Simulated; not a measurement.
in.yaml

```yaml
crystal:
  periodic: [false, false, false]
  atoms:
    - {symbol: C, position_ang: [0.000000, 0.000000, 1.155397]}
    - {symbol: Mg, position_ang: [0.000000, 0.000000, -0.851568]}
    - {symbol: H, position_ang: [0.000000, 0.000000, 2.244181]}
    - {symbol: H, position_ang: [0.000000, 0.000000, -2.548010]}
basis:
  gaussian: {orbitals: 6-31G}
total_charge: 1
magnetization: {spin_polarized: false, initial_magnetization: 3}
correlation: {method: mp4, electrons: valence}
scf: {lower_state_search: light}
output: {forces: true}
```

```sh
$ dft run in.yaml --threads 1 --pin off --events-out ev --progress --plain --max-ram 2393MiB
```

Q: One thing in this input was set wrong on purpose, beside settings that are merely unusual. What is the gravest fault, and what does the program do?

A: A method name that the input doesn't accept. How the run ends: refused.
```
Error: YAML parse error: error: line 12 column 23: unknown variant `mp4`, expected one of mp2, rpa, ccsd, ccsd_t, bccd, bccd_t, ccsdt, ccsdt_q, ccsdt_q_b, ccsdtq, fci, sc_nevpt2, fic_nevpt4_sd, fic_mrcisd_q, fic_mrcisd_q_relaxed
  --> <input>:12:23
   |
10 | total_charge: 1
11 | magnetization: {spin_polarized: false, initial_magnetization: 3}
12 | correlation: {method: mp4, electrons: valence}
   |                       ^ unknown variant `mp4`, expected one of mp2, rpa, ccsd, ccsd_t, bccd, bccd_t, ccsdt, ccsdt_q, ccsdt_q_b, ccsdtq, fci, sc_nevpt2, fic_nevpt4_sd, fic_mrcisd_q, fic_mrcisd_q_relaxed
13 | scf: {lower_state_search: light}
14 | output: {forces: true}
   |
```

Cost: the CCSD(T)/6-31G run behind this (4 atoms in its input) lasted 0.03 s of wall time on one thread of Intel Xeon at 2.5 GHz. The host was shared, and the program was a development build.
